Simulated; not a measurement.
Trial structure: CH2, multiplicity 3.

```xyz
3

C      0.0164     0.4484    -0.0224
H     -0.9198    -0.2337    -0.0022
H      0.9033    -0.2147     0.0246
```
Charge 0, spin multiplicity 3.

Level of theory: frozen-core MP2/cc-pVDZ, unrestricted.

After 5 energy evaluations the energy has fallen by 8.04 kcal/mol and the intended bonds are there. The end point (C2v): minimum.

Final geometry:
Bond lengths (Å): C1–H2 1.090, C1–H3 1.090; angles (°): H2–C1–H3 131.7.

No other multiplicity that converged ends lower. At the end point <S²> of the reference = 2.02. Bonds are judged by distance (1.2 times the sum of covalent radii, 1.32 for bridging hydrogen, 1.5 where pieces are held stiffly; atoms across a flat four-ring of two O, N, S or halogen bridges, and doubly bridged s-block atoms, are not joined).
